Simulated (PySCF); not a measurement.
**C2H5Cl (chloroethane) at 4 levels**

Wanted: a comparison of 4 runs (HF/STO-3G, HF/3-21G, B3LYP/6-31G*, SCS-MP2/6-311+G**) of C2H5Cl (chloroethane). 

The calculation is run with PySCF 2.14.0.

2 further runs of the same task are left out: 2 set aside as unsound or not needed.

### 1 The molecule

C2H5Cl has 8 atoms, charge 0, and is taken as a singlet. SMILES: `CCCl`. The coordinates come from a PBE0-D4/def2-TZVP relaxation.

Bond lengths: C1–C2 1.507 Å, C2–Cl3 1.788 Å, C1–H4 1.094 Å, C1–H5 1.091 Å, C1–H6 1.091 Å, C2–H7 1.089 Å, C2–H8 1.089 Å. Some angles: C1–C2–Cl3 111.4°, C1–C2–H7 111.9°, C1–C2–H8 111.9°, Cl3–C2–H7 106.3°, Cl3–C2–H8 106.3°, C2–C1–H4 109.6°, C2–C1–H5 111.0°, C2–C1–H6 111.0°, H7–C2–H8 108.7°, H4–C1–H5 108.4°.

### 2 The energy at HF/STO-3G (run 1)

job.py

```python
from pyscf import gto, scf

mol = gto.M(
    atom='''
C     -0.837168     1.107002    -0.587667
C      0.523549    -1.170024     0.448111
Cl     3.527760    -0.329682     1.745124
H     -2.663210     0.528330    -1.364704
H      0.255208     2.001125    -2.090264
H     -1.172745     2.503944     0.890987
H      0.897658    -2.571955    -1.012402
H     -0.531051    -2.068721     1.970833
''',
    max_memory=1860,
    spin=0,
    charge=0,
    basis='sto-3g',
    verbose=4,
    unit='bohr',
)

mf = scf.RHF(mol)
mf.conv_tol = 1e-10
mf.kernel()
if not mf.converged:
    mf = mf.newton().run(mf.mo_coeff, mf.mo_occ)

etot = mf.e_tot
print('Final energy', etot)
```

Launch:

```sh
$ OMP_NUM_THREADS=1 python job.py
```

Log:

```text
PySCF version 2.14.0

[... 58 lines left out ...]
converged SCF energy = -532.305003358139
Final energy -532.3050033581391
```

Run time: 0.59 s. Hardware: 1 thread of Arm Neoverse V2, shared host; peak memory 0.1 GiB.

### 3 The energy at HF/3-21G (run 2)

job.py

```python
from pyscf import gto, scf

mol = gto.M(
    atom='''
C   -0.443010   0.585800  -0.310980
C    0.277050  -0.619150   0.237130
Cl   1.866810  -0.174460   0.923480
H   -1.409310   0.279580  -0.722170
H    0.135050   1.058950  -1.106120
H   -0.620590   1.325030   0.471490
H    0.475020  -1.361020  -0.535740
H   -0.281020  -1.094720   1.042920
''',
    basis='3-21g',
    verbose=3,
    max_memory=1860,
    charge=0,
    spin=0,
)

hf = scf.RHF(mol)
hf.conv_tol = 1e-10
hf.kernel()
if not hf.converged:
    hf = hf.newton().run(hf.mo_coeff, hf.mo_occ)

energy = hf.e_tot
print(f'total energy: {energy:.8f} hartree')
```

Launch:

```sh
$ OMP_NUM_THREADS=1 python job.py
```

Log:

```text
converged SCF energy = -535.508909832725
total energy: -535.50890983 hartree
```

Run time: 0.6 s. Hardware: 1 thread of Arm Neoverse V2, shared host; peak memory 0.1 GiB.

Run 3 isn't shown in full; the table further down has it.

### 4 The energy at SCS-MP2/6-311+G(d,p) (run 4)

input.py

```python
# CCCl
from pyscf import gto, scf, mp

system = gto.Mole()
system.atom = '''
C       -0.443010       0.585800      -0.310980
C        0.277050      -0.619150       0.237130
Cl       1.866810      -0.174460       0.923480
H       -1.409310       0.279580      -0.722170
H        0.135050       1.058950      -1.106120
H       -0.620590       1.325030       0.471490
H        0.475020      -1.361020      -0.535740
H       -0.281020      -1.094720       1.042920
'''
system.verbose = 3
system.max_memory = 1860
system.basis = '6-311+g**'
system.spin = 0
system.build()

mf = scf.RHF(system)
mf.conv_tol = 1e-10
mf.kernel()
if not mf.converged:
    mf = mf.newton().run(mf.mo_coeff, mf.mo_occ)

pt = mp.MP2(mf, frozen=7).run()
energy = mf.e_tot + 1.2 * pt.e_corr_os + pt.e_corr_ss / 3
print(f'total energy: {energy:.8f} hartree')
```

Launch:

```sh
$ OMP_NUM_THREADS=1 python input.py
```

Log:

```text
converged SCF energy = -538.179965734248
E(RMP2) = -538.628387829634  E_corr = -0.448422095385257
E(SCS-RMP2) = -538.627364094046  E_corr = -0.447398359797889
total energy: -538.62736409 hartree
```

Run time: 2.5 s. Hardware: 1 thread of Arm Neoverse V2, shared host; peak memory 0.27 GiB.

### 5 The series

```
run                               level  integration grid  frozen core orbitals  energy (Eh)  dipole moment (D) of the reference  HOMO energy (eV)  LUMO energy (eV)  wall time
  1                           HF/STO-3G                 –                     –  -532.305003                                2.46            -10.17             10.15     0.59 s
  2                            HF/3-21G                 –                     –  -535.508910                                2.66            -11.71              5.67      0.6 s
  3  B3LYP/6-31G* (spherical functions)                 5                     –  -539.420932                                2.16             -7.93              1.04      8.4 s
  4                   SCS-MP2/6-311+G**                 –                     7  -538.627364                                2.39            -11.72              1.89      2.5 s
```

### 6 Outcome

| quantity | value |
| --- | --- |
| run 4: total energy | -538.62736 Eh |
| run 4: dipole moment (Hartree–Fock density) | 2.39 D |
| run 4: HOMO energy (Hartree–Fock orbitals) | -11.72 eV |
| run 4: LUMO energy (Hartree–Fock orbitals) | 1.89 eV |
| run 4: HOMO–LUMO gap (Hartree–Fock orbitals) | 13.61 eV |
| run 4: correlation energy (7 core orbitals frozen) | -447.4 mEh |

**Reading.** Over runs 1, 2, 3 the dipole moment (its size) runs from 2.16 D (B3LYP/6-31G*) to 2.66 D (HF/3-21G). The two ends differ in method and basis. Over runs 1, 2, 3 the HOMO–LUMO gap runs from 8.96 eV (B3LYP/6-31G*) to 20.32 eV (HF/STO-3G). In run 1 the basis is minimal, so the values are rough. All runs together took 12 s, the longest 8.4 s.
